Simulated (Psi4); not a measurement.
**CH3AlN− ([Al(CN)H3]-): M06-2X/aug-cc-pVDZ**

Aim: the vertical ionisation energy of CH3AlN− ([Al(CN)H3]-) at M06-2X/aug-cc-pVDZ, from 2 runs. 

The results are computed with Psi4 1.11.

4 further runs of the same task are left out: 1 that didn't finish, 3 set aside as unsound or not needed.

### Step 1. The system as given

CH3AlN−: 6 atoms, total charge -1, spin state singlet. As SMILES, `[H][Al-]([H])([H])[C]#N`. Geometry: a GFN2-xTB relaxation, a rough one for these elements and not checked as a minimum.

Bond lengths: Al1–C2 2.026 Å, C2–N3 1.159 Å, Al1–H4 1.614 Å, Al1–H5 1.616 Å, Al1–H6 1.614 Å. Angles: Al1–C2–N3 178.7°, C2–Al1–H4 107.8°, C2–Al1–H5 108.1°, C2–Al1–H6 107.8°, H4–Al1–H5 111.0°, H4–Al1–H6 111.0°, H5–Al1–H6 111.0°.

### Step 2. A single-point energy at M06-2X/aug-cc-pVDZ

File calc.py:

```python
import psi4

psi4.set_memory('1600 MB')
psi4.set_num_threads(1)
psi4.core.set_output_file('psi4.out', False)

molecule = psi4.geometry("""
-1 1
Al    -0.006940     0.007910    -0.620420
C      0.003570    -0.008410     1.405440
N      0.029370    -0.033690     2.563760
H      1.527250     0.022600    -1.121070
H     -0.786890     1.336660    -1.107190
H     -0.766370    -1.325080    -1.120530
symmetry c1
""")

psi4.set_options({
    'basis': 'aug-cc-pVDZ',
    'reference': 'rks',
    'puream': True,
    'e_convergence': 1e-09,
    'd_convergence': 1e-08,
    'scf_type': 'pk',
    'dft_radial_points': 99,
    'dft_spherical_points': 590,
})

energy_value, wavefunction = psi4.energy("M06-2X", molecule=molecule, return_wfn=True)
print(f'total energy {energy_value:.8f} hartree = {energy_value * 27.211386:.5f} eV')
```

The run is started by

```bash
$ python calc.py
```

psi4.out:

```text
=> Loading Basis Set <=

    Name: AUG-CC-PVDZ
    Role: ORBITAL
    Keyword: BASIS

         ---------------------------------------------------------
                                   SCF
                              RKS Reference
                        1 Threads,   1525 MiB Core
         ---------------------------------------------------------

  ==> Geometry <==

    Molecular point group: c1
    Full point group: C1

    Geometry (in Angstrom), charge = -1, multiplicity = 1:

       Center              X                  Y                   Z               Mass
    ------------   -----------------  -----------------  -----------------  -----------------
         AL          -0.011236609422     0.013709379118    -1.203387958131    26.981538530000
         C           -0.000726609422    -0.002610620882     0.822472041869    12.000000000000
         N            0.025073390578    -0.027890620882     1.980792041869    14.003074004430
         H            1.522953390578     0.028399379118    -1.704037958131     1.007825032230
         H           -0.791186609422     1.342459379118    -1.690157958131     1.007825032230
         H           -0.770666609422    -1.319280620882    -1.703497958131     1.007825032230

  Running in c1 symmetry.

  Rotational constants: A =      2.36137  B =      0.14728  C =      0.14728 [cm^-1]
  Rotational constants: A =  70792.17290  B =   4415.47680  C =   4415.24227 [MHz]
  Nuclear repulsion =   74.064801638187475

  Charge       = -1
  Multiplicity = 1
  Electrons    = 30
  Nalpha       = 15
  Nbeta        = 15

  ==> Algorithm <==

  SCF Algorithm Type is PK.
  DIIS enabled.
  MOM disabled.
  Fractional occupation disabled.
  Guess Type is SAD.
  Energy threshold   = 1.00e-09
  Density threshold  = 1.00e-08
  Integral threshold = 1.00e-12

  ==> Primary Basis <==

  Basis Set: AUG-CC-PVDZ
    Blend: AUG-CC-PVDZ
    Number of shells: 44
    Number of basis functions: 100
    Number of Cartesian functions: 106
    Spherical Harmonics?: true
    Max angular momentum: 2

  ==> DFT Potential <==

   => LibXC <=

    Version 7.1.2

   => Composite Functional: M06-2X <=

    Deriv               =              1
    GGA                 =           TRUE
    Meta                =           TRUE

    Exchange Hybrid     =           TRUE
    MP2 Hybrid          =          FALSE

   => Exchange Functionals <=

    1.0000   XC_HYB_MGGA_X_M06_2X

   => Exact (HF) Exchange <=

    0.5400               HF

   => Correlation Functionals <=

    1.0000   XC_MGGA_C_M06_2X

   => LibXC Density Thresholds  <==

    XC_MGGA_C_M06_2X:  1.00E-12
    XC_HYB_MGGA_X_M06_2X:  1.00E-15

   => Molecular Quadrature <=

    Radial Scheme          =       TREUTLER
    Pruning Scheme         =           NONE
    Nuclear Scheme         =       TREUTLER

    Blocking Scheme        =         OCTREE
    BS radius alpha        =              1
    Pruning alpha          =              1
    Radial Points          =             99
    Spherical Points       =            590
    Total Points           =         339823
    Total Blocks           =           2544
    Max Points             =            256
    Max Functions          =            100
    Weights Tolerance      =       1.00E-15

  ==> Integral Setup <==

  Using in-core PK algorithm.
   Calculation information:
      Number of atoms:                   6
      Number of AO shells:              44
      Number of primitives:            124
      Number of atomic orbitals:       106
      Number of basis functions:       100

      Integral cutoff                 1.00e-12
      Number of threads:                 1

  Performing in-core PK
  Using 25507550 doubles for integral storage.
  We computed 488865 shell quartets total.
  Whereas there are 490545 unique shell quartets.

  ==> DiskJK: Disk-Based J/K Matrices <==

    J tasked:                  Yes
    K tasked:                  Yes
    wK tasked:                  No
    Memory [MiB]:              762
    Schwarz Cutoff:          1E-12

  Cached 14.3% of DFT collocation blocks in 0.323 [GiB].

  Minimum eigenvalue in the overlap matrix is 3.7901418244E-04.
  Reciprocal condition number of the overlap matrix is 4.7529938587E-05.
    Using symmetric orthogonalization.

  ==> Pre-Iterations <==

  SCF Guess: Superposition of Atomic Densities via on-the-fly atomic UHF (no occupation information).

   -------------------------
    Irrep   Nso     Nmo
   -------------------------
     A        100     100
   -------------------------
    Total     100     100
   -------------------------

  ==> Iterations <==

                        Total Energy        Delta E     RMS |[F,P]|

   @RKS iter SAD:  -335.96211944400130   -3.35962e+02   0.00000e+00
   @RKS iter   1:  -336.96733210171425   -1.00521e+00   4.42453e-03 ADIIS/DIIS
   @RKS iter   2:  -337.01888646573735   -5.15544e-02   3.81279e-03 ADIIS/DIIS
   @RKS iter   3:  -337.08463055786456   -6.57441e-02   1.33835e-03 ADIIS/DIIS
   @RKS iter   4:  -337.09259323276058   -7.96267e-03   2.97447e-04 ADIIS/DIIS
   @RKS iter   5:  -337.09302205144473   -4.28819e-04   3.34469e-05 DIIS
   @RKS iter   6:  -337.09303448928574   -1.24378e-05   7.22595e-06 DIIS
   @RKS iter   7:  -337.09303489762249   -4.08337e-07   6.35036e-07 DIIS
   @RKS iter   8:  -337.09303490411338   -6.49089e-09   1.16158e-07 DIIS
   @RKS iter   9:  -337.09303490425089   -1.37504e-10   2.55761e-08 DIIS
   @RKS iter  10:  -337.09303490425577   -4.88853e-12   5.86422e-09 DIIS
  Energy and wave function converged.

  ==> Post-Iterations <==

   Electrons on quadrature grid:
      Ntotal   =   29.9999911742 ; deviation = -8.826e-06

    Orbital Energies [Eh]
    ---------------------

    Doubly Occupied:

       1A    -56.665853     2A    -14.582218     3A    -10.379981
       4A     -4.177498     5A     -2.679234     6A     -2.677728
       7A     -2.677726     8A     -0.824879     9A     -0.376457
      10A     -0.281231    11A     -0.231692    12A     -0.231669
      13A     -0.214896    14A     -0.156962    15A     -0.156849

    Virtual:

      16A      0.103424    17A      0.103452    18A      0.104856
      19A      0.118840    20A      0.173569    21A      0.173678
      22A      0.183909    23A      0.193144    24A      0.202769
      25A      0.202893    26A      0.220207    27A      0.220261
      28A      0.224374    29A      0.239692    30A      0.240115
      31A      0.272346    32A      0.321921    33A      0.325889
      34A      0.326655    35A      0.342459    36A      0.343141
      37A      0.354884    38A      0.375663    39A      0.401098
      40A      0.401566    41A      0.427839    42A      0.434263
      43A      0.435159    44A      0.461382    45A      0.491690
      46A      0.491864    47A      0.504303    48A      0.539233
      49A      0.566065    50A      0.567083    51A      0.586232
      52A      0.586339    53A      0.659770    54A      0.666106
      55A      0.668698    56A      0.688444    57A      0.767135
      58A      0.767212    59A      0.794886    60A      0.795958
      61A      0.807467    62A      0.850158    63A      0.907613
      64A      0.909674    65A      0.924188    66A      0.925822
      67A      0.982372    68A      0.984001    69A      0.995454
      70A      1.034741    71A      1.035295    72A      1.051849
      73A      1.158694    74A      1.210208    75A      1.211361
      76A      1.334098    77A      1.445026    78A      1.641955
      79A      1.644332    80A      1.664920    81A      1.665003
      82A      1.805918    83A      1.827279    84A      1.828456
      85A      1.913257    86A      1.914894    87A      1.922312
      88A      1.943576    89A      1.976221    90A      1.978776
      91A      1.995801    92A      2.087312    93A      2.088793
      94A      2.355598    95A      2.522369    96A      2.523486
      97A      2.746170    98A      2.746565    99A      2.766303
     100A      3.269045

    Final Occupation by Irrep:
              A
    DOCC [    15 ]
    NA   [    15 ]
    NB   [    15 ]

  @RKS Final Energy:  -337.09303490425577

   => Energetics <=

    Nuclear Repulsion Energy =             74.0648016381874754
    One-Electron Energy =                -617.1139197828248371
    Two-Electron Energy =                 221.3229051529137337
    DFT Exchange-Correlation Energy =     -15.3668219125321901
    Empirical Dispersion Energy =           0.0000000000000000
    VV10 Nonlocal Energy =                  0.0000000000000000
    Total Energy =                       -337.0930349042557737

Computation Completed

Properties will be evaluated at   0.000000,   0.000000,   0.000000 [a0]

Properties computed using the SCF density matrix

 Multipole Moments:

 ------------------------------------------------------------------------------------
     Multipole            Electronic (a.u.)      Nuclear  (a.u.)        Total (a.u.)
 ------------------------------------------------------------------------------------

 L = 1.  Multiply by 2.5417464519 to convert [e a0] to [Debye]
 Dipole X            :          0.0224046           -0.0261192           -0.0037146
 Dipole Y            :         -0.0348427            0.0357196            0.0008768
 Dipole Z            :          4.0078813           -3.6686402            0.3392411
 Magnitude           :                                                    0.3392625

 ------------------------------------------------------------------------------------

	total time  =         48 seconds =       0.80 minutes
```

The script printed:

```text
total energy -337.09303490 hartree = -9172.76869 eV
```

It took 50 s on 1 thread of Intel Xeon Platinum 8259CL at 2.50GHz (Skylake/Cascade Lake), shared host; peak memory 0.82 GiB.

(Continued in part 2 of 2.)
